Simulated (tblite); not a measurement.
Species: propargylamine, C3H5N.
Structure used (GFN2-xTB), in Å, numbered top down from 1:
```
atom  x, y, z in Å
C1     1.9719   -0.2954   -0.3046
C2     0.8373   -0.4081    0.0613
C3    -0.5705   -0.4172    0.4381
N4    -1.3186    0.7415   -0.0354
H5     2.9761   -0.2385   -0.6036
H6    -0.6511   -0.4493    1.5304
H7    -1.0458   -1.3167    0.0311
H8    -1.2754    0.7948   -1.0481
H9    -0.9103    1.5949    0.3328
```

Computed with GFN2-xTB (tblite): harmonic, unscaled wavenumbers at the GFN2-xTB geometry, gas phase. This tight-binding method is rough: wavenumbers can miss measured ones by several per cent, in bad cases by 10 to 20. One conformer, not necessarily the lowest.

Harmonic wavenumbers (cm⁻¹): 179.0, 238.3, 338.6, 494.3, 640.6, 673.5, 878.6, 911.6, 1004.4, 1097.2, 1109.0, 1292.4, 1296.0, 1441.6, 1570.6, 2280.3, 2926.3, 2938.4, 3385.0, 3389.8, 3413.7.

A = 28306, B = 4786, C = 4299 MHz; mass 55.042 u (most abundant isotopes); point group Cs, symmetry number 1.

Task: What is the zero-point energy?

Result: Half the sum of the wavenumbers: 15750 cm⁻¹ = 45.03 kcal/mol.

Task: What is S at 273.15 K and 1 bar for an ideal gas of classical rigid rotors and harmonic oscillators?

Result: Translation 37.53, rotation 23.57, vibration 6.46: S = 67.6 cal/(mol K).

Task: And Cp and H(273.15 K) − H(0)?

Result: Cp = 17.62 cal/(mol K), of which vibrations give 9.68 (their classical limit is 21 R = 41.7); H(273.15 K) − H(0) = 3.29 kcal/mol without the zero-point energy, 1.12 from vibrations.

Task: Which modes carry the vibrational entropy at 273.15 K?

Result: 179.0 cm⁻¹: 2.18; 238.3 cm⁻¹: 1.66; 338.6 cm⁻¹: 1.08; 494.3 cm⁻¹: 0.57; 640.6 cm⁻¹: 0.31; 673.5 cm⁻¹: 0.27 cal/(mol K); the other 15 give 0.40 together.

Task: What must be added to the electronic energy to get the Gibbs energy at 273.15 K and 1 bar?

Result: ZPE + [H(273.15 K) − H(0)] − T·S = 45.03 + 3.29 − 18.45 = 29.87 kcal/mol.

Hindered rotation and anharmonicity are outside this model. Other conformers, if any are populated, would add a mixing term that is left out.
